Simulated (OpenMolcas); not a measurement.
**CClF2 (chlorodifluoromethyl radical), step by step**

We compute a series of 15 runs (UHF/cc-pVDZ, CASSCF(9,9)/cc-pVDZ, RASSCF(9,9)/cc-pVDZ, CASPT2[IPEA 0.1](9,9)/cc-pVDZ, MC-PDFT[ftrevPBE](9,9)/cc-pVDZ, SC-NEVPT2(9,9)/cc-pVDZ, CASPT2[IPEA 0](9,9)/cc-pVDZ, CASPT2(9,9)/cc-pVDZ, and more) of CClF2. 

The calculation is run with OpenMolcas 26.06.

1 further run of the same task is left out (it didn't finish).

### 1 The molecule

The species is CClF2 (4 atoms), meant as a doublet with charge 0. As SMILES, `F[C](F)Cl`. The shape is that of a PBE0-D4/def2-TZVP optimisation.

Bond lengths: F1–C2 1.315 Å, C2–F3 1.315 Å, C2–Cl4 1.719 Å. Angles: F1–C2–F3 110.6°, F1–C2–Cl4 114.1°, F3–C2–Cl4 114.1°.

### 2 A single-point energy at UHF/cc-pVDZ (run 1)

The input, struct.xyz:

```xyz
4

F      0.026200     0.169300     1.294600
C     -0.230600    -0.190200     0.056400
F      0.573000    -1.160700    -0.318600
Cl    -0.313000     1.121200    -1.052700
```

The input, step1.input:

```
>>> EXPORT MOLCAS_PRINT=2

&GATEWAY
  Coord=struct.xyz
  Basis=cc-pVDZ
  Group=NoSym

&SEWARD

&SCF
  UHF
  Spin=2
  PrOrbitals=1 1
```

Command:

```sh
$ export MOLCAS_MEM=1860
$ pymolcas step1.input > step1.log
```

The log of the run:

```text
--- Start Module: gateway ---
[...]
--- Stop Module: gateway /rc=_RC_ALL_IS_WELL_ ---
--- Start Module: seward ---
[...]
      Basis functions           60
--- Stop Module: seward /rc=_RC_ALL_IS_WELL_ ---
--- Start Module: scf ---
[...]
       Convergence after  13 Iterations
[...]
::    Total SCF energy                               -696.1975514657
[...]
      Total spin, S                                     0.5034812608
[...]
      Total electronic charge=   41.000000
      Total            charge=   -0.000000
[...]
      Dipole Moment (debye):
      Origin of the operator (angstrom)=   -0.0274    0.2129   -0.2071
                   X= -4.8084E-01               Y=  1.1987E-01               Z= -2.6196E-01           Total=  5.6054E-01
      Quadrupole Moment (debye*angstrom):
[...]
--- Stop Module: scf /rc=_RC_ALL_IS_WELL_ ---
[...]
```

Wall time 2.5 s (1 thread of Arm Neoverse V2, shared host); peak memory 0.39 GiB.

### 3 The energy at CASSCF(9,9)/cc-pVDZ (run 2)

struct.xyz is that of step 2.

The input, step2.inp:

```
&GATEWAY
  COORD=struct.xyz
  BASIS=cc-pVDZ
  GROUP=NoSym

&SEWARD

&RASSCF
  FILEORB=$CurrDir/step1.UnaOrb
  SPIN=2
  NACTEL=9 0 0
  INACTIVE=16
  RAS2=9
  ORBLISTING=Nothing
```

Command:

```sh
$ export MOLCAS_MEM=1860
$ pymolcas step2.inp > step2.log
```

The log of the run:

```text
--- Start Module: gateway ---
[...]
--- Stop Module: gateway /rc=_RC_ALL_IS_WELL_ ---
--- Start Module: seward ---
[...]
      Basis functions           60
--- Stop Module: seward /rc=_RC_ALL_IS_WELL_ ---
--- Start Module: rasscf ---
[...]
      Number of active orbitals                  9
[...]
      Spin quantum number                      0.5
[...]
      Active orbitals                            9
[...]
      Number of CSFs                          8820
[...]
      Number of root(s) required                 1
[...]
      Convergence after 31 iterations
[...]
      printout of CI-coefficients larger than  0.05 for root  1
      energy=    -696.278681
      conf/sym  111111111     Coeff  Weight
             1  2222u0000  -0.97808 0.95665
           249  2202u0002  -0.07591 0.00576
           290  2022u0020  -0.05276 0.00278
           305  ud22u0ud0  -0.05816 0.00338
      Natural orbitals and occupation numbers for root  1
      sym 1:   1.981491   1.977790   1.969926   1.987999   1.001781   0.009024   0.021894   0.018547   0.031548
      ************************************************************************************************************************
      *                                                    Final results                                                     *
[...]
::    RASSCF root number  1 Total energy:   -696.27868083
[...]
      Total electronic charge=   41.000000
      Total            charge=   -0.000000
[...]
      Dipole Moment (debye):
      Origin of the operator (angstrom)=   -0.0274    0.2129   -0.2071
                   X= -4.2995E-01               Y=  1.6884E-01               Z= -2.8506E-01           Total=  5.4279E-01
      Quadrupole Moment (debye*angstrom):
[...]
--- Stop Module: rasscf /rc=_RC_ALL_IS_WELL_ ---
[...]
```

It took 6.3 s on 1 thread of Arm Neoverse V2, shared host; peak memory 0.39 GiB.

Runs 3 to 11 aren't shown in full; the table further down has their settings and results.

### 4 Energy and forces at CASSCF(9,9)/cc-pVDZ (root 1) (run 12)

struct.xyz is that of step 3.

The input, step12.inp:

```
* CClF2 CASSCF

&GATEWAY
 Coord=struct.xyz
 Basis=cc-pVDZ
 Group=NoSym

&SEWARD

&RASSCF
 FileOrb=$CurrDir/step2.RasOrb
 Spin=2
 Nactel=9 0 0
 Inactive=16
 Ras2=9
 OrbListing=Nothing

&ALASKA
```

Command:

```sh
$ export MOLCAS_MEM=1860
$ pymolcas step12.inp > step12.log
```

The log of the run:

```text
--- Start Module: gateway ---
[...]
--- Stop Module: gateway /rc=_RC_ALL_IS_WELL_ ---
[...]
      Basis functions           60
[...]
--- Start Module: rasscf ---
[...]
      Number of active orbitals                  9
[...]
      Spin quantum number                      0.5
[...]
      Active orbitals                            9
[...]
      Number of CSFs                          8820
[...]
      Number of root(s) required                 1
[...]
      Convergence after  7 iterations
[...]
      printout of CI-coefficients larger than  0.05 for root  1
      energy=    -696.278681
      conf/sym  111111111     Coeff  Weight
             1  2222u0000   0.97808 0.95665
           249  2202u0002   0.07591 0.00576
           290  2022u0020   0.05275 0.00278
           305  ud22u0ud0   0.05817 0.00338
      Natural orbitals and occupation numbers for root  1
      sym 1:   1.981493   1.977792   1.969925   1.987998   1.001780   0.009025   0.021893   0.018545   0.031549
      ************************************************************************************************************************
      *                                                    Final results                                                     *
[...]
::    RASSCF root number  1 Total energy:   -696.27868083
[...]
      Total electronic charge=   41.000000
      Total            charge=   -0.000000
[...]
      Dipole Moment (debye):
      Origin of the operator (angstrom)=   -0.0274    0.2129   -0.2071
                   X= -4.3000E-01               Y=  1.6877E-01               Z= -2.8502E-01           Total=  5.4279E-01
      Quadrupole Moment (debye*angstrom):
[...]
--- Stop Module: rasscf /rc=_RC_ALL_IS_WELL_ ---
[...]
--- Start Module: alaska ---
[...]
 *              Molecular gradients               *
 **************************************************
  Irreducible representation: a
 ------------------------------------------------------------------------------------------
                              X                       Y                       Z
 ------------------------------------------------------------------------------------------
  F1               -3.98773971281652E-03   -5.00296476147044E-03   -1.64762463278976E-02
  C2                1.51509662651588E-02    1.11180716394399E-03    4.19971422942572E-03
  F3               -1.12695011436781E-02    1.26952304200039E-02    4.98134961763519E-03
  CL4               1.06274591336053E-04   -8.80407282238949E-03    7.29518248082961E-03
 ------------------------------------------------------------------------------------------
--- Stop Module: alaska /rc=_RC_ALL_IS_WELL_ ---
[...]
```

Run time: 3.9 s. Hardware: 1 thread of Arm Neoverse V2, shared host; peak memory 0.39 GiB.

Runs 13 to 14 aren't shown in full; the table further down has their settings and results.

### 5 The energy at MC-PDFT[ftLSDA](9,9)/cc-pVDZ (run 15)

struct.xyz is that of step 4.

The input, step15.inp:

```
&GATEWAY
 Coord=struct.xyz
 Basis=cc-pVDZ
 Group=NoSym

&SEWARD
 GridInput
 Grid=UltraFine
 End of Grid

&RASSCF
 FileOrb=$CurrDir/step2.RasOrb
 Spin=2
 Nactel=9 0 0
 Inactive=16
 Ras2=9
 OrbListing=Nothing

&MCPDFT
 KSDFT=FT:LSDA
```

Command:

```sh
$ export MOLCAS_MEM=1860
$ pymolcas step15.inp > step15.log
```

The log of the run:

```text
--- Start Module: gateway ---
[...]
--- Stop Module: gateway /rc=_RC_ALL_IS_WELL_ ---
[...]
      Basis functions           60
[...]
--- Start Module: rasscf ---
[...]
      Number of active orbitals                  9
[...]
      Spin quantum number                      0.5
[...]
      Active orbitals                            9
[...]
      Number of CSFs                          8820
[...]
      Number of root(s) required                 1
[...]
      Convergence after  7 iterations
[...]
      printout of CI-coefficients larger than  0.05 for root  1
      energy=    -696.278681
      conf/sym  111111111     Coeff  Weight
             1  2222u0000   0.97808 0.95665
           249  2202u0002   0.07591 0.00576
           290  2022u0020   0.05275 0.00278
           305  ud22u0ud0   0.05817 0.00338
      Natural orbitals and occupation numbers for root  1
      sym 1:   1.981493   1.977792   1.969925   1.987998   1.001780   0.009025   0.021893   0.018545   0.031549
      ************************************************************************************************************************
      *                                                    Final results                                                     *
[...]
::    RASSCF root number  1 Total energy:   -696.27868083
[...]
      Total electronic charge=   41.000000
      Total            charge=   -0.000000
[...]
      Dipole Moment (debye):
      Origin of the operator (angstrom)=   -0.0274    0.2129   -0.2071
                   X= -4.3000E-01               Y=  1.6877E-01               Z= -2.8502E-01           Total=  5.4279E-01
      Quadrupole Moment (debye*angstrom):
[...]
--- Stop Module: rasscf /rc=_RC_ALL_IS_WELL_ ---
[...]
--- Start Module: mcpdft ---
[...]
 ###    WARNING: Deprecation warning: KSDF should be replaced                ###
 ###    with FUNC keyword                                                    ###
 ###############################################################################
[...]
::    MCPDFT root number  1 Total energy:   -695.75891686
--- Stop Module: mcpdft /rc=_RC_ALL_IS_WELL_ ---
[...]
```

Run time: 4.2 s. Hardware: 1 thread of Arm Neoverse V2, shared host; peak memory 0.39 GiB.

### 6 All runs side by side

```
run                                                                                 level      starting guess         task  imaginary shift     partner  energy (Eh)  dipole moment (D) of the reference  wall time
  1                                                                           UHF/cc-pVDZ                   –       energy                –        base  -696.197551                                0.56      2.5 s
  2                                                                   CASSCF(9,9)/cc-pVDZ  orbitals of step 1       energy                –        base  -696.278681                                0.54      6.3 s
  3                                                                   CASSCF(9,9)/cc-pVDZ  orbitals of step 2  frequencies                –        base  -696.279515                                0.62       45 s
  4                                                                   RASSCF(9,9)/cc-pVDZ  orbitals of step 2       energy                –        base  -696.277344                                0.55       37 s
  5                                                                   CASSCF(9,9)/cc-pVDZ  orbitals of step 2       energy                –        base  -696.278681                                0.54      3.3 s
  6  CASPT2[IPEA 0.1](9,9)/cc-pVDZ (ipea shift 0.1 Eh, pt2 variant MS, 3 states averaged)  orbitals of step 2      excited              0.2        base  -696.814580                                0.56       20 s
  7                                                        MC-PDFT[ftrevPBE](9,9)/cc-pVDZ  orbitals of step 2       energy                –     rattled  -697.827333                                2.34      5.7 s
  8                                        SC-NEVPT2(9,9)/cc-pVDZ (pt2 variant SC-NEVPT2)  orbitals of step 2       energy                –        base  -696.805802                                0.54      8.1 s
  9                         CASPT2[IPEA 0](9,9)/cc-pVDZ (ipea shift 0 Eh, pt2 variant SS)  orbitals of step 2       energy                –        base  -696.814947                                0.54      6.6 s
 10            CASPT2(9,9)/cc-pVDZ (ipea shift 0.25 Eh, pt2 variant SS, sigma2 shift 0.3)  orbitals of step 2       energy                –        base  -696.811542                                0.54      6.6 s
 11                                     MC-PDFT[tOreLYP](9,9)/cc-pVDZ (hybrid share 0.25)  orbitals of step 2       energy                –        base  -697.413773                                0.54      3.6 s
 12                                                          CASSCF(9,9)/cc-pVDZ (root 1)  orbitals of step 2     gradient                –        base  -696.278681                                0.54      3.9 s
 13                         CASPT2[IPEA 0](9,9)/cc-pVDZ (ipea shift 0 Eh, pt2 variant SS)  orbitals of step 2       energy              0.2  other spin  -696.499461                                1.67      8.7 s
 14                         CASPT2[IPEA 0](9,9)/cc-pVDZ (ipea shift 0 Eh, pt2 variant SS)  orbitals of step 2       energy              0.2        base  -696.814937                                0.54      6.3 s
 15                                                          MC-PDFT[ftLSDA](9,9)/cc-pVDZ  orbitals of step 2       energy                –        base  -695.758917                                0.54      4.2 s
```

### 7 Outcome

| quantity | value |
| --- | --- |
| run 15, MC-PDFT[ftLSDA](9,9)/cc-pVDZ: total energy | -695.75892 Eh |
| run 15, MC-PDFT[ftLSDA](9,9)/cc-pVDZ: dipole moment (CASSCF density) | 0.54 D |
| vertical energy of the quartet above the doublet | 8.585 eV |

What this shows: At this shape the quartet lies 8.58 eV (828 kJ/mol) above the doublet. Below the UHF energy at the same shape and in the same basis (cc-pVDZ): CASSCF(9,9) -81.1 mEh; RASSCF(9,9) -79.8 mEh; SC-NEVPT2(9,9) -608.3 mEh; CASPT2[IPEA 0](9,9) -617.4 mEh; CASPT2(9,9) -614.0 mEh. Active-space methods hold only the correlation inside their space unless a perturbation or CI step follows. Over runs 1, 2, 5, 12 the dipole moment (its size) runs from 0.54 D (CASSCF(9,9)/cc-pVDZ) to 0.56 D (UHF/cc-pVDZ). All runs together took 2.8 min, the longest 45 s.
